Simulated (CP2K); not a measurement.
# MgN2H4 (SMILES [NH2][Mg][NH2]) at GFN1-xTB

Aim: the vertical electron affinity of MgN2H4 at GFN1-xTB, from 2 runs. 

Program for the calculation: CP2K 2026.2.

2 further runs of the same task are left out: 2 that didn't finish.

## Step 1: The molecule

MgN2H4 has 7 atoms, charge 0, and is taken as a singlet. SMILES: `[NH2][Mg][NH2]`. Geometry: relaxed at PBE0-D4/def2-TZVP.

Bond lengths: N1–Mg2 1.886 Å, Mg2–N3 1.886 Å, N1–H4 1.009 Å, N1–H5 1.009 Å, N3–H6 1.009 Å, N3–H7 1.009 Å. Angles: N1–Mg2–N3 180.0°, Mg2–N1–H4 126.5°, Mg2–N1–H5 126.5°, Mg2–N3–H6 126.5°, Mg2–N3–H7 126.5°, H4–N1–H5 107.1°, H6–N3–H7 107.1°.

## Step 2: A single-point energy at GFN1-xTB

Input file gas.inp:

```
&FORCE_EVAL
 METHOD QUICKSTEP
 &DFT
  &QS
   METHOD XTB
   EPS_DEFAULT 1.0E-10
   &XTB
    GFN_TYPE TBLITE
    &TBLITE
     METHOD GFN1
    &END TBLITE
    CHECK_ATOMIC_CHARGES F
   &END XTB
  &END QS
  &POISSON
   PERIODIC NONE
   POISSON_SOLVER ANALYTIC
  &END POISSON
  &SCF
   SCF_GUESS ATOMIC
   EPS_SCF 1.0E-07
   MAX_SCF 150
   ADDED_MOS 2
   &DIAGONALIZATION
    ALGORITHM STANDARD
   &END DIAGONALIZATION
   &MIXING
    METHOD DIRECT_P_MIXING
    ALPHA 0.4
   &END MIXING
   &SMEAR ON
    METHOD FERMI_DIRAC
    ELECTRONIC_TEMPERATURE [K] 300
   &END SMEAR
  &END SCF
  &PRINT
   &MOMENTS
    PERIODIC F
    REFERENCE COM
    MAX_MOMENT 1
   &END MOMENTS
   &MO ON
    ENERGIES T
    OCCUPATION_NUMBERS T
    NDIGITS 6
    &EACH
     QS_SCF 0
    &END EACH
    ADD_LAST NUMERIC
   &END MO
   &HIRSHFELD OFF
   &END HIRSHFELD
  &END PRINT
 &END DFT
 &SUBSYS
  &CELL
   ABC 20.8 17.3 19.7
   PERIODIC NONE
  &END CELL
  &COORD
   SCALED T
   N    0.42115625   0.50043931   0.44314721
   Mg   0.49692548   0.50182659   0.49571066
   N    0.57268990   0.50320231   0.54828934
   H    0.38534856   0.46124277   0.44607107
   H    0.40879087   0.53875723   0.40681726
   H    0.61465144   0.47702890   0.53681726
   H    0.57889183   0.53024855   0.59318274
  &END COORD
 &END SUBSYS
&END FORCE_EVAL

&GLOBAL
 PROJECT gas
 RUN_TYPE ENERGY
 PRINT_LEVEL MEDIUM
&END GLOBAL
```

The run is started by

```
$ OMP_NUM_THREADS=1 cp2k.psmp -i gas.inp > gas.out 2>&1
```

What it wrote:

```text
CP2K| version string:                                       CP2K version 2026.2
[...]
 GLOBAL| Method name                                                        CP2K
[...]
 GLOBAL| Run type                                                         ENERGY
[...]
                             - Atoms:                                          7
[...]
                             - Spherical basis functions:                     20
[...]
 Number of electrons:                                                         16
[...]
  *** SCF run converged in    21 steps ***
[...]
  Fermi energy:                                                -0.29533010609906
[...]
 TB_DIPOLE| Moment [Debye]         -0.00016067       0.00022033      -0.00011371
 TB_DIPOLE| Derivative [a.u.]       0.00000000       0.00000000       0.00000000
[...]
 ENERGY| Total FORCE_EVAL ( QS ) energy [hartree]             -9.221054118855628
[...]
```

It took 0.22 s on 1 thread of Arm Neoverse V2, shared host.

## Step 3: The doublet anion at the same level

Input file mol.inp:

```
&global
   project_name mol
   run_type ENERGY
   print_level MEDIUM
&end

&force_eval
   method QUICKSTEP
   &dft
      charge -1
      multiplicity 2
      unrestricted_kohn_sham T
      &qs
         method XTB
         eps_default 1.0E-10
         &xtb
            gfn_type TBLITE
            &tblite
               method GFN1
            &end
            check_atomic_charges F
         &end
      &end
      &poisson
         periodic NONE
         poisson_solver ANALYTIC
      &end
      &scf
         scf_guess ATOMIC
         eps_scf 1.0E-07
         max_scf 150
         added_mos 2
         &diagonalization
            algorithm STANDARD
         &end
         &mixing
            method DIRECT_P_MIXING
            alpha 0.4
         &end
      &end
      &print
         &moments
            periodic F
            reference COM
            max_moment 1
         &end
         &mo ON
            energies T
            occupation_numbers T
            ndigits 6
            &each
               qs_scf 0
            &end
            add_last NUMERIC
         &end
         &hirshfeld OFF
         &end
      &end
   &end
   &subsys
      &cell
         abc 20.8 17.3 19.7
         periodic NONE
      &end
      &coord
         SCALED T
         N    0.42115625   0.50043931   0.44314721
         Mg   0.49692548   0.50182659   0.49571066
         N    0.57268990   0.50320231   0.54828934
         H    0.38534856   0.46124277   0.44607107
         H    0.40879087   0.53875723   0.40681726
         H    0.61465144   0.47702890   0.53681726
         H    0.57889183   0.53024855   0.59318274
      &end
   &end
&end
```

The run is started by

```
$ OMP_NUM_THREADS=1 cp2k.psmp -i mol.inp > mol.out 2>&1
```

What it wrote:

```text
CP2K| version string:                                       CP2K version 2026.2
[...]
 GLOBAL| Method name                                                        CP2K
[...]
 GLOBAL| Run type                                                         ENERGY
[...]
                             - Atoms:                                          7
[...]
                             - Spherical basis functions:                     20
[...]
 Number of electrons:                                                          9
[...]
  *** SCF run converged in    13 steps ***
[...]
  Fermi energy:                                                 0.00804563067541
[...]
 TB_DIPOLE| Moment [Debye]         -0.00008591       0.00031905      -0.00025853
 TB_DIPOLE| Derivative [a.u.]       0.00000000       0.00000000       0.00000000
[...]
 ENERGY| Total FORCE_EVAL ( QS ) energy [hartree]             -9.351896964623482
[...]
```

Wall time 0.22 s (1 thread of Arm Neoverse V2, shared host).

## Step 4: Results

At GFN1-xTB:

```
                                                 quantity        value
                             singlet MgN2H4: total energy  -9.22105 Eh
singlet MgN2H4: dipole moment (from atomic charges alone)       0.00 D
                              singlet MgN2H4: HOMO energy     -9.93 eV
                              singlet MgN2H4: LUMO energy     -7.14 eV
                            singlet MgN2H4: HOMO–LUMO gap      2.79 eV
                              doublet anion: total energy  -9.35190 Eh
        doublet anion: HOMO energy (highest over α and β)     -0.01 eV
         doublet anion: LUMO energy (lowest over α and β)      0.45 eV
        vertical electron affinity (to the doublet anion)     3.560 eV
```

What this shows: At fixed nuclei the extra electron is bound by 3.56 eV (344 kJ/mol). A minimal valence basis can't be trusted even for the sign of an electron affinity. xTB total energies overstate such differences by several eV unless an empirical shift is taken off; none is applied here.
